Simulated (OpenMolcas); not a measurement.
# A workflow on triplet NOF, part 2 of 2

OpenMolcas 26.06. The steps go on from the part before.

## (5) The energy at SC-NEVPT2(4,4)/STO-3G (run 4)

input.xyz

```xyz
3

O      0.868350     0.242970     0.504740
N      0.148930    -0.482540     0.029910
F     -1.017290     0.239580    -0.534650
```

step4.inp

```
&GATEWAY
 BasLib=$CurrDir
 Coord=input.xyz
 Basis=STO-3G
 Group=NoSym

&SEWARD

&RASSCF
 FileOrb=$CurrDir/step2.RasOrb
 Spin=3
 Nactel=4 0 0
 Inactive=10
 Ras2=4
 OrbListing=Nothing

&CASPT2
 SC-NEVPT2
 Frozen=3
```

The basis set STO-3G is read from a file made from the Basis Set Exchange's data (not shown).

On the command line:

```bash
$ export MOLCAS_MEM=1860
$ pymolcas step4.inp > step4.log
```

Standard output (excerpt; [...] marks lines left out):

```text
--- Start Module: gateway ---
[...]
--- Stop Module: gateway /rc=_RC_ALL_IS_WELL_ ---
[...]
      Basis functions           15
[...]
--- Start Module: rasscf ---
[...]
      Number of active orbitals                  4
[...]
      Spin quantum number                      1.0
[...]
      Active orbitals                            4
[...]
      Number of CSFs                            15
[...]
      Number of root(s) required                 1
[...]
      Convergence after  4 iterations
[...]
      printout of CI-coefficients larger than  0.05 for root  1
      energy=    -225.498778
      conf/sym  1111     Coeff  Weight
             1  2uu0  -0.96928 0.93950
             6  uduu   0.17391 0.03025
             9  uudu   0.06997 0.00490
            10  uuud  -0.08192 0.00671
            15  0uu2   0.12582 0.01583
      Natural orbitals and occupation numbers for root  1
      sym 1:   1.922847   0.999302   1.000000   0.077851
      ************************************************************************************************************************
      *                                                    Final results                                                     *
[...]
::    RASSCF root number  1 Total energy:   -225.49877814
[...]
      Total electronic charge=   24.000000
      Total            charge=   -0.000000
[...]
      Dipole Moment (debye):
      Origin of the operator (angstrom)=   -0.0684    0.0343   -0.0340
                   X= -1.0361E-01               Y=  5.4951E-01               Z=  2.3007E-03           Total=  5.5920E-01
      Quadrupole Moment (debye*angstrom):
[...]
--- Stop Module: rasscf /rc=_RC_ALL_IS_WELL_ ---
--- Start Module: caspt2 ---
[...]
 ###    WARNING: User changed nr of frozen orbitals.                         ###
 ###############################################################################
[...]
      E2 (Variational):          -0.0649351364
[...]
      E2 (Variational):          -0.0644358448
      Total energy:            -225.5632139838
[...]
      Reference weight:           0.97378
[...]
::    SC-NEVPT2 Root  1     Total energy:   -225.56321398
[...]
--- Stop Module: caspt2 /rc=_RC_ALL_IS_WELL_ ---
[...]
```

Run time: 1.8 s. Hardware: 1 thread of Arm Neoverse V1, shared host; peak memory 0.37 GiB.

## (6) The energy at MRCI(4,4)/STO-3G (run 5)

input.xyz is that of step 5.

step5.input

```
* FNO MRCI
>>> EXPORT MOLCAS_PRINT=2

&gateway
 baslib = $CurrDir
 coord = input.xyz
 basis = STO-3G
 group = NoSym

&seward

&rasscf
 fileorb = $CurrDir/step2.RasOrb
 spin = 3
 nactel = 4 0 0
 inactive = 10
 ras2 = 4
 orblisting = Nothing

&motra
 lumorb
 frozen = 3

&guga
 electrons = 18
 spin = 3
 inactive = 7
 active = 4
 ciall = 1

&mrci
 sdci
```

The basis set STO-3G is read from a file made from the Basis Set Exchange's data (not shown).

On the command line:

```bash
$ export MOLCAS_MEM=1860
$ pymolcas step5.input > step5.log
```

Standard output (excerpt; [...] marks lines left out):

```text
--- Start Module: gateway ---
[...]
--- Stop Module: gateway /rc=_RC_ALL_IS_WELL_ ---
[...]
      Basis functions           15
[...]
      Number of active orbitals                  4
[...]
      Spin quantum number                      1.0
[...]
      Active orbitals                            4
[...]
      Number of CSFs                            15
[...]
      Number of root(s) required                 1
[...]
      Convergence after  4 iterations
[...]
      printout of CI-coefficients larger than  0.05 for root  1
      energy=    -225.498778
      conf/sym  1111     Coeff  Weight
             1  2uu0  -0.96928 0.93950
             6  uduu   0.17391 0.03025
             9  uudu   0.06997 0.00490
            10  uuud  -0.08192 0.00671
            15  0uu2   0.12582 0.01583
      Natural orbitals and occupation numbers for root  1
      sym 1:   1.922847   0.999302   1.000000   0.077851
      ************************************************************************************************************************
      *                                                    Final results                                                     *
[...]
::    RASSCF root number  1 Total energy:   -225.49877814
[...]
      Dipole Moment (debye):
      Origin of the operator (angstrom)=   -0.0684    0.0343   -0.0340
                   X= -1.0361E-01               Y=  5.4951E-01               Z=  2.3007E-03           Total=  5.5920E-01
      Quadrupole Moment (debye*angstrom):
[...]
      *** WARNING: Default frozen orbitals is overwritten by user input.
      *** Default values:   3
[...]
--- Start Module: guga ---
[...]
--- Stop Module: guga /rc=_RC_ALL_IS_WELL_ ---
--- Start Module: mrci ---
[...]
       (But an ACPF correction will be computed)
       USE THE DEFAULT ACPF G-VALUE GFAC=  0.11111111111111110
[...]
                      CI ENERGY:  -225.58524952
[...]
                ACPF CORRECTION:    -0.00671806
[...]
      Total electronic charge=   24.000000
      Total            charge=    0.000000
[...]
     ACPF CORRECTION:     -0.00671806
[...]
  CI State   1     Total energy:   -225.58524952     QDav:     -0.00763193     QACPF:     -0.00671806
[...]
--- Stop Module: mrci /rc=_RC_ALL_IS_WELL_ ---
[...]
```

Wall time 4.2 s (1 thread of Arm Neoverse V1, shared host); peak memory 0.37 GiB.

## (7) Outcome

The summary covers parts 1 to 2.

| quantity | value |
| --- | --- |
| run 1, UHF/STO-3G: total energy | -225.46359 Eh |
| run 1, UHF/STO-3G: dipole moment | 0.46 D |
| run 1, UHF/STO-3G: HOMO energy (highest over α and β) | -8.60 eV |
| run 1, UHF/STO-3G: LUMO energy (lowest over α and β) | 4.94 eV |
| run 1, UHF/STO-3G: ⟨S²⟩ | 2.101 |
| run 2, CASSCF(4,4)/STO-3G: total energy | -225.49878 Eh |
| run 2, CASSCF(4,4)/STO-3G: dipole moment (CASSCF density) | 0.56 D |
| run 4, SC-NEVPT2(4,4)/STO-3G: total energy | -225.56321 Eh |
| run 4, SC-NEVPT2(4,4)/STO-3G: dipole moment (CASSCF density) | 0.56 D |
| run 5, MRCI(4,4)/STO-3G: total energy | -225.58525 Eh |
| run 5, MRCI(4,4)/STO-3G: dipole moment (CASSCF density) | 0.56 D |
| run 3, CASPT2(4,4)/STO-3G | no result (crashed) |

What this shows: ⟨S²⟩ (run 1, UHF/STO-3G) is 2.10 where a pure triplet has 2.00: the reference is spin-contaminated. 1 of the 5 runs did not end normally.
